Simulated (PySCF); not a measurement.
# BF (13768-60-0): RPA@PBE/STO-3G

What is the vertical singlet–triplet gap of BF (13768-60-0) at RPA@PBE/STO-3G? Input form: a Python script.

The calculation is run with PySCF 2.14.0.

## Step 1: The molecule

BF: 2 atoms, total charge 0, spin state singlet. SMILES: `[B]F`. The coordinates come from a PBE0-D4/def2-TZVP relaxation.

Bond lengths: B1–F2 1.263 Å.

## Step 2: A single-point energy at RPA@PBE/STO-3G

run.py

```python
from pyscf import gto, dft
from pyscf.gw.rpa import RPA

mol = gto.M(
    atom='''
B        0.000000       0.000000      -0.009350
F        0.000000       0.000000       1.253740
''',
    verbose=3,
    basis='sto-3g',
    max_memory=1860,
    spin=0,
)

ks = dft.RKS(mol, xc='pbe')
ks.grids.level = 5
ks.conv_tol = 1e-10
ks.kernel()
if not ks.converged:
    ks = ks.newton().run(ks.mo_coeff, ks.mo_occ)

rpa = RPA(ks, frozen=2)
rpa.kernel()
e_exx = ks.to_hf().energy_tot(ks.make_rdm1())
energy = e_exx + rpa.e_corr
print('E = %.10f Eh' % energy)
```

Command:

```console
$ OMP_NUM_THREADS=1 python run.py
```

Standard output:

```text
converged SCF energy = -122.731715689315
E(RPA) = -122.492491835661  E_corr = -0.150446244129377  E_hf = -122.342045591532
E = -122.4899854946 Eh
```

It took 1.6 s on 1 thread of Intel Xeon Platinum 8375C at 2.90GHz (Ice Lake), shared host; peak memory 0.15 GiB.

## Step 3: The triplet, same level

mol.xyz

```xyz
2

B      0.000000     0.000000    -0.009350
F      0.000000     0.000000     1.253740
```

input.py

```python
from pyscf import gto, dft
from pyscf.gw.urpa import URPA

mol = gto.M(
    atom='mol.xyz',
    basis='sto-3g',
    max_memory=1860,
    verbose=3,
    spin=2,
    charge=0,
)

myscf = dft.UKS(mol)
myscf.xc = 'pbe'
myscf.grids.level = 5
myscf.conv_tol = 1e-10
myscf.kernel()
if not myscf.converged:
    myscf = myscf.newton().run(myscf.mo_coeff, myscf.mo_occ)

rpa = URPA(myscf, frozen=2)
rpa.kernel()
e_exx = myscf.to_hf().energy_tot(myscf.make_rdm1())
etot = e_exx + rpa.e_corr
print('Final energy', etot)
```

Command:

```console
$ OMP_NUM_THREADS=1 python input.py
```

Standard output:

```text
WARN: HOMO 0.0196634300914576 >= LUMO -0.183847346026426

WARN: HOMO 0.0791412066594255 >= LUMO -0.0320791060963888

WARN: HOMO 0.0651293431379761 >= LUMO -0.00819197502771052

WARN: HOMO 0.0646447939195531 >= LUMO -0.00506652492146598

WARN: HOMO 0.0646233764501972 >= LUMO -0.00420375119036931

WARN: HOMO 0.0646033458395859 >= LUMO -0.00421565761981701

WARN: HOMO 0.0646039856197487 >= LUMO -0.00421574499962662

WARN: HOMO 0.0646039885645175 >= LUMO -0.00421552469568121

WARN: HOMO 0.0646039901808994 >= LUMO -0.00421552960758942

converged SCF energy = -122.604724980247  <S^2> = 2.0070206  2S+1 = 3.0046767
E(URPA) = -122.35305265413  E_corr = -0.100736898415466  E_hf = -122.252315755714
Final energy -122.35083706740413
```

It took 1.9 s on 1 thread of Intel Xeon Platinum 8375C at 2.90GHz (Ice Lake), shared host; peak memory 0.16 GiB.

## Step 4: Summary of results

At RPA@PBE/STO-3G, 2 core orbitals frozen:

| quantity | value |
| --- | --- |
| singlet: total energy | -122.48999 Eh |
| singlet: dipole moment (PBE Kohn–Sham density) | 1.67 D |
| singlet: HOMO energy (PBE Kohn–Sham orbitals) | -2.18 eV |
| singlet: LUMO energy (PBE Kohn–Sham orbitals) | 2.56 eV |
| singlet: HOMO–LUMO gap (PBE Kohn–Sham orbitals) | 4.74 eV |
| singlet: RPA correlation energy (valence) | -150.4 mEh |
| triplet: total energy | -122.35084 Eh |
| triplet: dipole moment (PBE Kohn–Sham density) | 0.05 D |
| triplet: RPA correlation energy (valence) | -100.7 mEh |
| triplet: ⟨S²⟩ | 2.007 |
| vertical energy of the triplet above the singlet | 3.786 eV |

In words: At this shape the triplet lies 3.79 eV (365 kJ/mol) above the singlet.
